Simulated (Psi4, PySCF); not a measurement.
HLi, triplet, at the geometry of the source list (a higher spin typed on purpose: for a closed-shell molecule this is an excited state), atoms displaced at random by about 0.03 Å a coordinate. Base run: R2SCAN/6-31G, gradient (PySCF).

Input for PySCF:
```python
from pyscf import gto, scf, dft

mol = gto.Mole()
mol.atom = '''
    Li    0.42640148    0.07429171   -0.54951953
    H    -0.40867854   -0.11300910    0.51590449
'''
mol.basis = '6-31g'
mol.spin = 2
mol.verbose = 3
mol.build()

mf = dft.UKS(mol)
mf.xc = 'r2scan'
mf.kernel()
g = mf.nuc_grad_method()
grad = g.kernel()
```

Programs used: Psi4, PySCF; a row that names a program was run with it.

The coordinate followed is x of atom 2.

The base run was repeated with changes; each row names its change, and settings that it needs were set with it.

| change | dE/dx (Eh/bohr) | net force (Eh/bohr) |
|---|---|---|
| base | 0.042429 | 0.000082 |
| grids.level = 1; grid_response = on | 0.042577 | 0.000000 |
| finite difference step (bohr) = 1e-4; conv_tol = 1e-11 | 0.042417 | - |
| grids.level = 5; grid_response = off | 0.042442 | 0.000021 |
| code = psi4 | 0.042423 | 0.000007 |
| finite difference step (bohr) = 0.05; conv_tol = 1e-11 | 0.042411 | - |
| finite difference step (bohr) = 1e-3; conv_tol = 1e-11 | 0.042416 | - |
| finite difference step (bohr) = 1e-5; conv_tol = 1e-11 | 0.042415 | - |
| conv_tol = 1e-11 | 0.042429 | 0.000082 |
| finite difference step (bohr) = 0.01; conv_tol = 1e-11 | 0.042416 | - |
| grids.level = 5; grid_response = on | 0.042442 | 0.000000 |
| grid_response = on | 0.042416 | 0.000000 |

The net force is zero for an exact gradient.

Open shells are given as the SCF converged; they aren't shown to be the lowest states, and a large step between rows can be another state.
